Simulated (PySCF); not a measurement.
Electronic absorption of N-methylpropionamide

Compound: N-methylpropionamide, C4H9NO.
Geometry (PBE0-D3(BJ)/def2-SVP, Å), atoms numbered from 1 in this order:
```xyz
15
C4H9NO angstrom
C     -2.4025    0.3237   -0.1965
C     -1.1522   -0.4460   -0.5710
C      0.1214    0.2732   -0.1537
O      0.1196    1.4038    0.2930
N      1.2626   -0.4497   -0.3305
C      2.5642    0.0690   -0.0101
H     -3.3064   -0.2035   -0.5346
H     -2.3901    1.3251   -0.6488
H     -2.4665    0.4652    0.8919
H     -1.1042   -0.6074   -1.6628
H     -1.1539   -1.4534   -0.1194
H      1.1855   -1.3844   -0.7073
H      3.0700   -0.5375    0.7593
H      3.2165    0.1231   -0.8975
H      2.4205    1.0846    0.3815
```

Method: TDDFT B3LYP/def2-SVPD, vertical, gas phase, core orbitals frozen in the response in PySCF 2.14.0, density-fitted response routines.

```csv
state,E (eV),E (hartree),f,"main configurations (H = HOMO, L = LUMO)"
S1,5.76,0.2115,0.0006,H→L+1 (96%)
S2,6.26,0.2302,0.0003,H-1→L (97%)
S3,6.38,0.2345,0.0079,H→L (97%)
S4,6.97,0.2562,0.132,"H-1→L+1 (76%), H→L+2 (18%)"
S5,7.23,0.2657,0.0064,"H→L+3 (44%), H-1→L+3 (29%), H→L+2 (18%)"
S6,7.24,0.2661,0.015,"H-1→L+3 (62%), H→L+3 (19%), H-1→L+2 (16%)"
```

The lowest singlet comes at 215 nm (555 kJ/mol) in the ultraviolet; it is very weak; its leading configuration is HOMO→LUMO+1 (96%). The most intense listed level is S4 at 6.97 eV (178 nm, f = 0.132), 1.22 eV above S1. S1 has the pattern of n→π* at C=O. Orbital energies (eV): HOMO-3 -9.94, HOMO-2 -9.40, HOMO-1 -7.15, HOMO -7.09, LUMO 0.15, LUMO+1 0.43, LUMO+2 0.91. Weighted by f, the mean energy of these states is 6.97 eV. The oscillator strengths of these states sum to 0.162; summed over the whole spectrum of an exact calculation they would give the number of electrons, 48 (Thomas–Reiche–Kuhn). No computed singlet lies in the visible range (380 to 750 nm); the lowest, at 215 nm, stands 2.49 eV above its violet end (3.26 eV). Singlets were solved by full linear response.

Hardware: Intel Xeon at 2.50 GHz, one thread (shared host). Cost: 78 s wall (with the writing of density and orbital grids), 0.80 GiB resident at most.

One conformer stands for the species.
